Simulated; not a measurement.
The input, for the program:

```yaml
crystal:
  periodic: [false, false, false]
  atoms:
    - {symbol: Si, position_ang: [0.000000, 0.000000, 0.000000]}
    - {symbol: H, position_ang: [1.721970, 1.727795, 1.723943]}
    - {symbol: H, position_ang: [-1.729416, -1.719101, 1.725180]}
    - {symbol: H, position_ang: [-1.719717, 1.721336, -1.732632]}
    - {symbol: H, position_ang: [1.727164, -1.730029, -1.716491]}
basis:
  gaussian: {orbitals: cc-pVDZ}
magnetization: {spin_polarized: false}
correlation: {method: sc_nevpt2, electrons: valence}
```

```sh
$ dft run in.yaml --threads 1 --pin off --events-out ev --progress --plain --max-ram 2393MiB
```

Task: What does the program do with this input?

Result: Refused. The input was made wrong on purpose (method needs an active space), so the run isn't a sound calculation of what was asked.
```
Error: this correlation method needs an active space: name one as the reference
```

Timing: the CCSD(T)/cc-pVDZ run behind this (5 atoms in its input) lasted 0.03 s of wall time on one thread of Intel Xeon Platinum 8488C. The host was shared, so the time is rough. The program was a development build.
